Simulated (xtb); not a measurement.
xtb was given this input:
```
$ xtb mol.xyz --gfn 0 --chrg 1 --uhf 0 --json

# file mol.xyz
5

C      0.01437225     1.10467196     0.00732222
S     -0.00894335    -0.68739846    -0.00455636
H      1.04719307     1.44329523     0.02596812
H     -0.50936900     1.45780609     0.89203890
H     -0.48096403     1.46924225    -0.88903858
```

Q: What is the computed total energy (GFN0-xTB run with xtb 6.7.1)?

A: -5.1503 Eh. Despite `--uhf 0`, this is no proper closed-shell singlet: the run puts one electron in each of two degenerate frontier levels, with zero gap. CH3S+ in this shape has a triplet ground state.

Q: Estimate the partial charges in atom order that GFN0-xTB returns for this input.

A: C1 -0.37, S2 0.37, H3 0.33, H4 0.33, H5 0.33
